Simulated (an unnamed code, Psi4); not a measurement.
Process, species as SMILES: O=C(N)C → [CH2]C(N)=O + H atom (the C-H bond breaks)

Wanted: bond dissociation energy (electronic), in kcal/mol. Set-up: no spin-orbit coupling; six Cartesian d functions in 6-31G* and its kin unless marked 5d; dispersion terms only where a functional's name holds one; open shells spin-unrestricted; non-relativistic; valence correlation only. Basis-set limits of correlation are two-point, X^-3; Hartree-Fock from the larger set. [CCSD(T)-MP2]/basis is that difference in the basis named. First-principles rows: single points at B3LYP-D3(BJ) geometries (unnamed code).

```json
[
 {"species": "CC(N)=O", "coefficient": "-1", "E at wB97X-D/6-31G* (Psi4), Eh": "-209.14564", "E at B3LYP/def2-TZVPD (unnamed code), Eh": "-209.31142"},
 {"species": "[CH2]C(N)=O", "coefficient": "+1", "E at wB97X-D/6-31G* (Psi4), Eh": "-208.47720", "E at B3LYP/def2-TZVPD (unnamed code), Eh": "-208.64552"},
 {"species": "H atom", "coefficient": "+1", "E at wB97X-D/6-31G* (Psi4), Eh": "-0.50061", "E at B3LYP/def2-TZVPD (unnamed code), Eh": "-0.50215"}
]
```

Coupled cluster (unnamed code) is a level with limits of its own, used here on species with T1 under 0.025 (0.045 for open shells) and stable references: RI-MP2/CBS(cc-pVTZ,cc-pVQZ)+[CCSD(T)-MP2]/cc-pVTZ. Value to compare with, RI-MP2/CBS(cc-pVTZ,cc-pVQZ)+[CCSD(T)-MP2]/cc-pVTZ (unnamed code): 106.6 kcal/mol. 1 Eh = 627.5095 kcal/mol.

Compute it at each level from the table, and compare with RI-MP2/CBS(cc-pVTZ,cc-pVQZ)+[CCSD(T)-MP2]/cc-pVTZ (unnamed code).


- wB97X-D/6-31G*: the sum of coefficient times E is 0.16783 Eh, or 105.31 kcal/mol. Result: 105.3 kcal/mol. Its difference against RI-MP2/CBS(cc-pVTZ,cc-pVQZ)+[CCSD(T)-MP2]/cc-pVTZ (unnamed code) is -1.3 kcal/mol.
- B3LYP/def2-TZVPD: the sum of coefficient times E is 0.16375 Eh, or 102.75 kcal/mol. Result: 102.8 kcal/mol. Its difference against RI-MP2/CBS(cc-pVTZ,cc-pVQZ)+[CCSD(T)-MP2]/cc-pVTZ (unnamed code) is -3.8 kcal/mol.
